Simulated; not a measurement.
Compare A (`COC(N)N`) with its isomer B (`CNC(N)O`).

Isolated molecules relaxed with PBE0-D4/def2-TZVP; ΔE leaves out vibrations. CCSD(T)/CBS is the MP2 limit (def2-TZVPP, def2-QZVPP) plus CCSD(T) − MP2 in def2-TZVPP, frozen cores. Functionals use def2-TZVPP. B3LYP here is the variant with VWN-RPA as its local correlation; programs differ in this. One conformer a species, not always the lowest.

A:

Z-matrix (Å, degrees):
```
C
O 1 1.408
H 1 1.090 2 107.0
H 1 1.099 2 111.0 3 -118.6
H 1 1.093 2 111.7 3 120.2
C 2 1.409 1 113.8 3 177.9
N 6 1.439 2 109.2 1 66.9
N 6 1.434 2 109.6 1 -168.4
H 6 1.101 2 109.1 1 -50.6
H 7 1.015 6 109.6 2 62.7
H 7 1.012 6 109.7 2 -179.0
H 8 1.014 6 110.0 2 58.0
H 8 1.015 6 109.5 2 -59.4
```

B:

Z-matrix (Å, degrees):
```
C
N 1 1.452
H 1 1.094 2 109.0
H 1 1.097 2 114.0 3 120.8
H 1 1.091 2 109.3 3 -117.2
C 2 1.430 1 114.3 3 -60.3
H 2 1.015 1 110.3 3 176.7
O 6 1.415 2 109.8 1 -63.9
N 6 1.439 2 114.2 1 174.6
H 6 1.100 2 106.9 1 55.4
H 8 0.963 6 106.8 2 -171.6
H 9 1.015 6 109.6 2 59.3
H 9 1.013 6 109.9 2 -59.0
```

Question: Which is lower in electronic energy at CCSD(T)/CBS, and by how much? (Best estimate.)

Answer: Computed: B, by 16.2 kJ/mol.

Question: Give E(B) − E(A) in kJ/mol with CCSD/def2-TZVPP, B3LYP, HF/def2-TZVPP, r2SCAN-D4, PBE-D4, B3LYP-D4, MP2/def2-TZVPP. (Estimate.)

Answer: Computed: CCSD/def2-TZVPP -15.0, B3LYP -12.2, HF/def2-TZVPP -11.3, r2SCAN-D4 -13.5, PBE-D4 -14.3, B3LYP-D4 -12.3, MP2/def2-TZVPP -17.0. None reverses the order clearly.

Largest T1 diagnostic: 0.010.

In def2-TZVPP, CCSD(T) changes the Hartree–Fock value by −3.6 kJ/mol (the triples alone add +0.1 kJ/mol) and MP2 changes it by −5.8 kJ/mol.

Wall-clock times of runs on species here (13 atoms): PBE-D4/def2-TZVPP single point (2 runs), 1.8 to 2.9 s each; r2SCAN-D4/def2-TZVPP single point (2 runs), 2.7 to 4.5 s each; PBE0-D4/def2-TZVP relaxation (2 runs), 17 to 25 s each; CCSD(T)/def2-TZVPP single point (2 runs), 1.9 to 2.2 min each. They ran on 4 threads of Intel Xeon Platinum 8175M or Intel Xeon Platinum 8488C. The hosts were shared with other jobs. The program was a development build.
